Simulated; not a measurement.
`C#CC(F)(F)F` + `NCN` → `C#CNCN` + `FC(F)F`  (substitution at a C–C bond)

Calculated with an electronic-structure code (gas phase, PBE0-D4/def2-TZVP geometries, no zero-point term in ΔE). CCSD(T)/CBS is the MP2 limit (def2-TZVPP, def2-QZVPP) plus CCSD(T) − MP2 in def2-TZVPP, frozen cores. This one scheme is used for every species. DFT in def2-TZVPP. B3LYP here is the variant with VWN-RPA as its local correlation; programs differ in this. One conformer a species, not always the lowest.

```csv
level,ΔE (kJ/mol)
PBE0-D4,-11.6
B3LYP-D4,-10.2
B2PLYP,-5.4
HF/def2-TZVPP,-11.6
MP2/def2-TZVPP,-0.9
CCSD(T)/def2-TZVPP,1.8
HF/def2-QZVPP,-11.5
HF/CBS(def2),-11.5
```

Problem. What does CCSD(T)/CBS give? (Estimate.)

Solution. The calculation gave: +1.6 kJ/mol. The listed levels differ from it by -13.2, -11.8, -7.0, -13.2, -2.5, 0.2, -13.1, -13.1 kJ/mol.

Largest T1 diagnostic among the species: 0.013.

In def2-TZVPP, CCSD(T) changes the Hartree–Fock value by +13.4 kJ/mol (the triples alone add +1.0 kJ/mol) and MP2 changes it by +10.7 kJ/mol.

CCSD(T)/CBS has its own doubt, a few kJ/mol and more with outer-core shells, so smaller differences from it don't rank the levels.

Wall times of runs on species here (5 to 11 atoms): PBE0-D4/def2-TZVPP single point (4 runs), 0.65 to 2 s each; PBE0-D4/def2-TZVP vibrational analysis (3 runs), 11 to 65 s each. They ran on 2 to 4 threads of Arm Neoverse V1 or Arm Neoverse V2. The hosts were shared, and the program was a development build.
